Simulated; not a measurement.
# Counterpoise correction, worked out

The pair of HF (SMILES F, atoms 1–2) and CH₂F₂ (SMILES FCF, atoms 3–7), both closed shells, in one local arrangement (a lower one may exist), relaxed at PBE0-D4/def2-TZVP:

```csv
atom,x (Å),y (Å),z (Å)
F1,-0.1025,-0.5552,-2.3462
H2,-0.1443,0.1737,-1.7751
F3,0.0341,0.9818,-0.1297
C4,0.1086,0.0276,0.8524
F5,-1.1041,-0.0807,1.4190
H6,0.3793,-0.9204,0.3832
H7,0.8290,0.3732,1.5962
```

Program: an electronic-structure code. Basis: def2-TZVPPD. Cores are frozen in the correlated methods.

MP2 total energies in eV:

| system | geometry | basis functions | energy |
| --- | --- | --- | --- |
| pair | pair | all | -9225.45715 |
| HF | as in the pair | all (partner as ghosts) | -2730.38274 |
| CH₂F₂ | as in the pair | all (partner as ghosts) | -6494.91776 |
| HF | as in the pair | its own | -2730.37263 |
| CH₂F₂ | as in the pair | its own | -6494.90432 |
| HF | free (PBE0-D4 minimum) | its own | -2730.37406 |
| CH₂F₂ | free (PBE0-D4 minimum) | its own | -6494.90865 |

Problem. Work out the interaction energy with and without the counterpoise correction, the superposition error, and the binding energy from the relaxed fragments.

Solution. Without correction: -9225.45715 − (-2730.37263) − (-6494.90432) = -0.18020 eV.
With correction (each fragment in the whole basis): -9225.45715 − (-2730.38274) − (-6494.91776) = -0.15665 eV = -3.61 kcal/mol.
The superposition error is the difference, 0.02355 eV, 13 % of the uncorrected value: each fragment borrows its partner's functions.
Deformation from the free shapes: 0.00143 eV for HF and 0.00433 eV for CH₂F₂.
Binding energy from relaxed fragments: -0.15665 + 0.00143 + 0.00433 = -0.15089 eV = -3.48 kcal/mol (electronic, without zero-point energy; negative means bound). For comparison, the corrected interaction energy by CCSD(T) at an estimated basis limit (MP2 extrapolated from triple and quadruple zeta, plus CCSD(T) − MP2 in triple zeta) is -0.180 eV.

The T1 diagnostic stays at or below 0.012.

For scale, one of the runs: CCSD(T)/def2-TZVPPD, 208 basis functions, launched by `dft run in.yaml --threads 4 --pin off --events-out ev --progress --plain --max-ram 9574MiB`. Time: 21 s of wall clock on 4 CPU threads of an Intel Xeon 6975P-C; the host was shared. Peak host memory: 3.4 GiB.
